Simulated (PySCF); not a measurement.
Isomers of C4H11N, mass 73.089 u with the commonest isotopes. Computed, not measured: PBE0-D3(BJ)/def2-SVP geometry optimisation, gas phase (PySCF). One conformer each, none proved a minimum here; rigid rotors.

Question: Order these by rotational constant C, largest first.
A. `[CH3:1][NH:2][CH:3]([CH3:4])[CH3:5]` with C1–N2–C3–C4 70°
B. `[CH3:1][CH2:2][C@@H:3]([CH3:4])[NH2:5]` with C1–C2–C3–C4 62°, C2–C3–N5–H 178° and 61°
C. `CC(C)(C)N`

Answer: C (4503 MHz), A (2721 MHz), B (2625 MHz).

Question: Order these by radius of gyration √(Σ m r²/M), smallest first.
A. `CC(C)(C)N`
B. `[CH3:1][NH:2][CH:3]([CH3:4])[CH3:5]` with C1–N2–C3–C4 70°
C. `[CH3:1][CH2:2][C@@H:3]([CH3:4])[NH2:5]` with C1–C2–C3–C4 62°, C2–C3–N5–H 178° and 61° (sec-butylamine)

Answer: A (1.506 Å), B (1.636 Å), C (1.665 Å).

Question: Order these by rotational constant B, smallest first.
A. `[CH3:1][NH:2][CH:3]([CH3:4])[CH3:5]` with C1–N2–C3–C4 70°
B. `[CH3:1][CH2:2][C@@H:3]([CH3:4])[NH2:5]` with C1–C2–C3–C4 62°, C2–C3–N5–H 178° and 61°
C. `CC(C)(C)N`

Answer: B (3455 MHz), A (3642 MHz), C (4598 MHz).

| SMILES | point group | Ia (u·Å²) | Ib (u·Å²) | Ic (u·Å²) | κ | μa (D) | μb (D) | μc (D) |
| --- | --- | --- | --- | --- | --- | --- | --- | --- |
| CC(C)(C)N | Cs | 109.28 | 109.92 | 112.24 | 0.56 | 0.03 | 1.19 | 0.01 |
| CNC(C)C | C1 | 66.94 | 138.76 | 185.73 | -0.62 | 0.09 | 0.44 | 0.74 |
| CC[C@@H](C)N | C1 | 66.31 | 146.28 | 192.55 | -0.67 | 0.10 | 0.16 | 1.21 |

Time and hardware: 3 timed runs behind this (PBE0-D3(BJ)/def2-SVP geometry optimisation; inputs of 16 atoms) needed 41 to 52 s of wall time each, on one thread (processor not recorded).
